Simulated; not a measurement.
Species: C3H8Si, net charge 0, singlet state. SMILES: C=CC[SiH3]
Coordinates optimised at B3LYP-D3(BJ)/def2-TZVP:
```xyz
12

C     -2.1517     0.1281     0.6809
C     -1.0138    -0.5534     0.6094
C     -0.1038    -0.6009    -0.5756
Si     1.4535     0.4382    -0.3041
H     -2.7469     0.1415     1.5844
H     -2.5278     0.6958    -0.1630
H     -0.6780    -1.1031     1.4849
H      0.2133    -1.6284    -0.7800
H     -0.6106    -0.2323    -1.4713
H      1.0901     1.8687    -0.1801
H      2.1380     0.0087     0.9393
H      2.3892     0.2719    -1.4439
```

Wanted: enthalpy of formation at 298 K, in kcal/mol. Terms: non-relativistic; no dispersion term unless named; open shells spin-unrestricted; frozen cores in correlated levels; no spin-orbit coupling. Basis-set limits of correlation are two-point, X^-3; Hartree-Fock from the larger set. Ab initio and DFT rows: single points at B3LYP-D3(BJ) geometries, with unscaled harmonic terms from B3LYP/6-31G* at its own minima, enthalpies of formation by atomisation with measured atoms.

```csv
species,coefficient,"E at HF/STO-3G, Eh","E at wB97M-V/def2-TZVPD, Eh","H(298 K) - E, kcal/mol"
C=CC[SiH3],+1,-402.43754,-408.54988,64.30
C atom,-3,-37.19839,-37.84643,-
H atom,-8,-0.46658,-0.49411,-
Si atom,-1,-285.46622,-289.35271,-
```

The atoms take no thermal term, since their enthalpies of formation at 0 K are used: the result is the sum of coefficient times E, plus the molecule's thermal term, plus number times (enthalpy of formation minus H(298) - H(0)) over the atoms. Measured values of the atoms (G2/97 table in ASE), kcal/mol:

```
atom  number  enthalpy of formation of the gas at 0 K  H(298) - H(0) of the element's standard state
----  ------  ---------------------------------------  ---------------------------------------------
C          3                                   169.98                                           0.25
H          8                                    51.63                                           1.01
Si         1                                   106.60                                           0.76
```

Coupled cluster is a level with limits of its own, used here on species with T1 under 0.025 (0.045 for open shells) and stable references: CCSD(T)/CBS(aug-cc-pV(T+d)Z,aug-cc-pV(Q+d)Z). Value to compare with, CCSD(T)/CBS(aug-cc-pV(T+d)Z,aug-cc-pV(Q+d)Z): 15.9 kcal/mol. 1 Eh = 627.5095 kcal/mol.

**Question.** Work the quantity out at each level, and compare with CCSD(T)/CBS(aug-cc-pV(T+d)Z,aug-cc-pV(Q+d)Z).

**Answer.** 
- HF/STO-3G: the sum of coefficient times E is -1.64351 Eh, or -1031.32 kcal/mol; the thermal terms add 64.30; the atoms' measured terms add 1019.99. Result: 53.0 kcal/mol. Its difference against CCSD(T)/CBS(aug-cc-pV(T+d)Z,aug-cc-pV(Q+d)Z) is 37.1 kcal/mol.
- wB97M-V/def2-TZVPD: the sum of coefficient times E is -1.70500 Eh, or -1069.90 kcal/mol; the thermal terms add 64.30; the atoms' measured terms add 1019.99. Result: 14.4 kcal/mol. Its difference against CCSD(T)/CBS(aug-cc-pV(T+d)Z,aug-cc-pV(Q+d)Z) is -1.5 kcal/mol.
